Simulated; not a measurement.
Input:

Input:
```yaml
crystal:
  periodic: [false, false, false]
  atoms:
    - {symbol: Si, position_ang: [-0.00208985, 0.00098185, 0.08026338]}
    - {symbol: H, position_ang: [0.00076796, 1.40657062, -0.39205880]}
    - {symbol: H, position_ang: [1.23601882, -0.70198617, -0.33410250]}
    - {symbol: H, position_ang: [-1.20752894, -0.71833034, -0.39752608]}
basis:
  gaussian:
    orbitals: 6-31G
magnetization: {spin_polarized: true, initial_magnetization: 1}
correlation: {method: fci, electrons: outside_noble_gas}
```

Question: What final total energy does it print?

Answer: -290.63604 Eh (FCI/6-31G). The basis has 19 functions.
